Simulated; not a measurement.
Isolated molecules relaxed with PBE0-D4/def2-TZVP; ΔE leaves out vibrations. CCSD(T)/CBS adds triple-zeta CCSD(T) − MP2 to the extrapolated MP2 energy (def2 sets, frozen cores). This one scheme is used for every species. Functionals use def2-TZVPP. B3LYP here is the variant with VWN-RPA as its local correlation; programs differ in this. HSE06 is defined as in plane-wave codes. Triplets are unrestricted, without spin–orbit coupling. Each species was taken in one conformer, which may not be the lowest.

Reaction (formal loss of a carbene): `CC(C)CC(C)O` → `[CH2]` (triplet) + `CCCC(C)O`

`CC(C)CC(C)O`:

Cartesian coordinates in Å:
```
C 1.090 -1.885 1.216
C 0.844 -0.463 0.732
C 2.029 0.040 -0.079
C -0.464 -0.400 -0.052
C -0.882 0.984 -0.508
C -2.206 0.956 -1.246
O -0.958 1.800 0.651
H 0.257 -2.248 1.823
H 1.998 -1.946 1.820
H 1.209 -2.570 0.370
H 0.732 0.185 1.607
H 1.919 1.091 -0.354
H 2.147 -0.540 -1.001
H 2.957 -0.054 0.491
H -0.387 -1.044 -0.936
H -1.271 -0.808 0.568
H -0.112 1.383 -1.185
H -2.993 0.562 -0.598
H -2.143 0.328 -2.138
H -2.498 1.960 -1.568
H -1.270 2.670 0.388
```

`[CH2]` (triplet):

Cartesian coordinates in Å:
```
C 0.091 0.019 0.260
H -0.985 0.067 0.192
H 0.894 -0.087 -0.452
```

`CCCC(C)O`:

```xyz
18

C    -1.928    1.476   -0.725
C    -1.187    0.293   -0.126
C     0.307    0.543   -0.002
C     1.080   -0.560    0.707
C     1.065   -1.876   -0.036
O     2.445   -0.203    0.856
H    -2.998    1.277   -0.813
H    -1.805    2.371   -0.109
H    -1.551    1.711   -1.725
H    -1.600    0.063    0.863
H    -1.363   -0.594   -0.743
H     0.750    0.694   -0.993
H     0.461    1.479    0.552
H     0.630   -0.713    1.702
H     1.687   -2.605    0.485
H     1.466   -1.744   -1.045
H     0.054   -2.278   -0.110
H     2.486    0.667    1.263
```

```json
{"level": "LDA (SPW92)", "ΔE (kJ/mol)": "516.5", "difference from CCSD(T)/CBS": "73.7"}
{"level": "B97M-V", "ΔE (kJ/mol)": "441.8", "difference from CCSD(T)/CBS": "-1.0"}
{"level": "B3LYP-D4", "ΔE (kJ/mol)": "431.7", "difference from CCSD(T)/CBS": "-11.1"}
{"level": "BHLYP-D4", "ΔE (kJ/mol)": "420.7", "difference from CCSD(T)/CBS": "-22.1"}
{"level": "ωB97X-V", "ΔE (kJ/mol)": "451.8", "difference from CCSD(T)/CBS": "9.0"}
{"level": "B2PLYP", "ΔE (kJ/mol)": "428.6", "difference from CCSD(T)/CBS": "-14.2"}
{"level": "PBE", "ΔE (kJ/mol)": "436.0", "difference from CCSD(T)/CBS": "-6.8"}
{"level": "BLYP", "ΔE (kJ/mol)": "411.9", "difference from CCSD(T)/CBS": "-30.9"}
{"level": "PBE0", "ΔE (kJ/mol)": "429.4", "difference from CCSD(T)/CBS": "-13.4"}
{"level": "HSE06", "ΔE (kJ/mol)": "430.0", "difference from CCSD(T)/CBS": "-12.8"}
{"level": "CCSD(T)/def2-SVP", "ΔE (kJ/mol)": "429.1", "difference from CCSD(T)/CBS": "-13.7"}
{"level": "MP2/def2-TZVPP", "ΔE (kJ/mol)": "446.5", "difference from CCSD(T)/CBS": "3.7"}
{"level": "SCS-MP2/def2-TZVPP", "ΔE (kJ/mol)": "444.8", "difference from CCSD(T)/CBS": "2.0"}
{"level": "MP2/def2-QZVPP", "ΔE (kJ/mol)": "452.6", "difference from CCSD(T)/CBS": "9.8"}
{"level": "SCS-MP2/def2-QZVPP", "ΔE (kJ/mol)": "452.1", "difference from CCSD(T)/CBS": "9.3"}
{"level": "MP2/CBS(def2)", "ΔE (kJ/mol)": "457.2", "difference from CCSD(T)/CBS": "14.4"}
{"level": "CCSD(T)/CBS", "ΔE (kJ/mol)": "442.8", "difference from CCSD(T)/CBS": "0"}
```

Largest T1 diagnostic among the species: 0.011.

Leaving LDA and LC-ωPBE aside and taking each functional with its dispersion term where it has one, the values, not all of them listed here, spread over 37.5 kJ/mol, from r2SCAN0-D4 to ωB97X-V. LDA lies +80.6 kJ/mol from PBE without D4. At CCSD(T), def2-SVP lies −13.7 kJ/mol from the extrapolated value and def2-TZVPP −10.7 kJ/mol. From r2SCAN to r2SCAN0 (25 % exact exchange), in def2-TZVPP and without D4, ΔE moves by −3.9 kJ/mol.

CCSD(T)/CBS has its own doubt, a few kJ/mol and more with outer-core shells, so smaller differences from it don't rank the levels.

Wall-clock times of runs on species here (3 to 21 atoms): BHLYP-D4/def2-TZVPP single point (3 runs), 0.41 to 11 s each on 2 threads, plus one NVIDIA H100 GPU for 2 of the runs; CCSD(T)/def2-SVP single point (3 runs), 0.46 to 9 s each on 2 threads, plus one NVIDIA H100 GPU for 2 of the runs; PBE0-D4/def2-TZVPP single point (3 runs), 0.5 to 12 s each on 2 threads, plus one NVIDIA H100 GPU for 2 of the runs; wB97X-V/def2-TZVPP single point (3 runs), 0.96 to 14 s each on 2 threads, plus one NVIDIA H100 GPU for 2 of the runs; MP2/def2-QZVPP single point (2 runs), 4.9 to 15 s each on one NVIDIA H100 GPU, with 2 threads; PBE0-D4/def2-TZVP relaxation (3 runs), 2.4 to 32 s each on 2 threads, plus one NVIDIA H100 GPU for 2 of the runs. The processor was AMD EPYC 7R13. The hosts and some GPUs were shared, so the times are rough. The program was a development build.
